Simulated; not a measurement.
Compare A (`C#CC(O)Cl`) with its isomer B (`C=C=C(O)Cl`).

Program: an electronic-structure code. Geometries: PBE0-D4/def2-TZVP. ΔE: electronic, gas phase. CCSD(T)/CBS adds triple-zeta CCSD(T) − MP2 to the extrapolated MP2 energy (def2 sets, frozen cores). Functionals use def2-TZVPP. One conformer a species, not always the lowest.

A:

```xyz
8

C    -1.8621   -0.1183    0.3100
C    -0.6871   -0.2123    0.0920
C     0.7328   -0.2904   -0.2041
O     1.2250    0.8175   -0.8496
Cl    1.6179   -0.6060    1.3572
H    -2.9053   -0.0419    0.5093
H     0.9623   -1.1551   -0.8248
H     0.9164    1.6065   -0.3901
```

B:

```xyz
8

C    -0.788   -1.140    1.030
C    -0.227   -0.288    0.227
C     0.335    0.532   -0.612
O     1.613    0.958   -0.525
Cl   -0.539    1.115   -2.000
H    -1.385   -0.815    1.878
H    -0.679   -2.212    0.885
H     1.669    1.850   -0.884
```

Question: Which isomer does CCSD(T)/CBS put lower? Give the gap. (Best estimate.)

Answer: the program gave: A, by 0.6 kcal/mol.

Question: Give E(B) − E(A) in kcal/mol with CCSD(T)/def2-TZVPP, PBE0-D4, HF/def2-TZVPP, ωB97M-V, CCSD(T)/def2-SVP, BLYP-D4, r2SCAN-D4. (Best estimate.)

Answer: Computed: CCSD(T)/def2-TZVPP 0.4, PBE0-D4 -4.4, HF/def2-TZVPP 2.2, ωB97M-V -1.4, CCSD(T)/def2-SVP -0.9, BLYP-D4 -4.7, r2SCAN-D4 -4.5. The order is the other way round with PBE0-D4, ωB97M-V, CCSD(T)/def2-SVP, BLYP-D4, r2SCAN-D4.

Question: Does the order hold for the free energy at 298.15 K (harmonic terms from PBE0-D4)? (Estimate.)

Answer: The calculation gave: Too close to call: G(B) − G(A) = +0.1 kcal/mol, for one conformer each.

Largest T1 diagnostic: 0.012.

At CCSD(T), def2-SVP lies −1.5 kcal/mol from the extrapolated value and def2-TZVPP −0.2 kcal/mol. Leaving LDA and LC-ωPBE aside and taking each functional with its dispersion term where it has one, the values, not all of them listed here, spread over 5.6 kcal/mol, from PBE-D4 to PBE-QIDH. LDA lies −1.3 kcal/mol from PBE without D4.

Wall-clock times of runs on species here (8 atoms): BLYP-D4/def2-TZVPP single point (2 runs), 2.4 to 2.8 s each; PBE-D4/def2-TZVPP single point (2 runs), 2.9 to 3 s each; CCSD(T)/def2-SVP single point (2 runs), 4.2 to 4.4 s each; B97M-V/def2-TZVPP single point (2 runs), 11 to 12 s each; PBE0-D4/def2-TZVP relaxation (2 runs), 51 to 52 s each; PBE0-D4/def2-TZVP vibrational analysis (2 runs), 2.2 to 2.3 min each. They ran on 2 threads of Arm Neoverse V1 or Arm Neoverse V2. The hosts were shared, so the times are rough. The program was a development build.
